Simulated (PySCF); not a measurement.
How PBE and CAM-B3LYP compare on the HOMO–LUMO gap of the Kohn–Sham levels of molecules with a metal or metalloid centre.

Values in eV, from PySCF. Where two bases are given, the first is that of PBE. CAM-B3LYP is a level with its own limits.

| system | basis | PBE | CAM-B3LYP | PBE − CAM-B3LYP |
|---|---|---|---|---|
| B(H)3(SMe2) singlet | def2-TZVP | 5.97 | 10.69 | -4.72 |
| CN(C)[SiH2]/C=[CH]/[GeH3] singlet | def2-SVP | 3.34 | 8.12 | -4.78 |
| Te(NH2)(OSiH3) singlet | def2-TZVP | 2.76 | 7.07 | -4.31 |
| Pb(Br)2 singlet | def2-TZVP | 2.86 | 6.56 | -3.71 |
| Si(CCH)2(Cl)(H) singlet | def2-TZVP | 5.16 | 9.74 | -4.58 |
| In(H)(OH)(OMe) singlet | def2-TZVP | 3.91 | 8.44 | -4.53 |
| Sn(F)(Cl)2(NH2) singlet | def2-TZVP | 3.72 | 8.64 | -4.93 |
| B(H)2(NHMe) singlet | def2-TZVP | 5.91 | 10.54 | -4.63 |
| Ge(Me)2(OSiH3)2 singlet | def2-SVP | 5.97 | 10.59 | -4.62 |
| Si(H)(Et)(Vi)(OH) singlet | def2-TZVP | 5.23 | 9.89 | -4.66 |
| Si(H)2(F)(Et) singlet | def2-TZVP | 6.80 | 11.39 | -4.59 |
| Te(I)(SiMe3) singlet | def2-TZVP | 1.78 | 5.72 | -3.94 |
| Si(CCH)2(F)(Me) singlet | def2-TZVP | 5.29 | 9.90 | -4.61 |
| C[SiH2]/C=C/[SiH](F)F singlet | def2-TZVP | 4.90 | 9.53 | -4.63 |
| In(Me)2(SiMe3) singlet | def2-SVP | 3.17 | 6.92 | -3.75 |
| Al(OH)2(NH2) singlet | def2-TZVP | 4.86 | 9.44 | -4.58 |
| Si(I)(Me)3 singlet | def2-TZVP | 5.39 | 9.68 | -4.29 |
| Ca(F)2 singlet | def2-TZVP | 4.66 | 9.25 | -4.58 |
| CO[Si](C)(OC)[SiH2]C singlet | def2-SVP | 5.37 | 9.90 | -4.53 |
| O[Si](O)(O)N[SiH3] singlet | def2-TZVP | 5.52 | 10.05 | -4.53 |
| Sn(H)(Me)(Vi)2 singlet | def2-TZVP | 5.14 | 9.64 | -4.51 |
| Al(Me)(NMe2)(SiH3) singlet | def2-SVP | 3.42 | 7.69 | -4.27 |
| Al(H)3 singlet | def2-TZVP | 4.78 | 9.16 | -4.39 |
| B(F)3 singlet | def2-TZVP | 9.66 | 14.89 | -5.23 |

The mean difference from CAM-B3LYP is -4.49 eV (median -4.58) and the mean absolute one 4.49 eV (median 4.58); PBE lies above in 0 and below in 24 of 24 cases. It is closest for Pb(Br)2 singlet (-3.71), In(Me)2(SiMe3) singlet (-3.75), Te(I)(SiMe3) singlet (-3.94) and furthest off for B(F)3 singlet (-5.23), Sn(F)(Cl)2(NH2) singlet (-4.93), CN(C)[SiH2]/C=[CH]/[GeH3] singlet (-4.78).
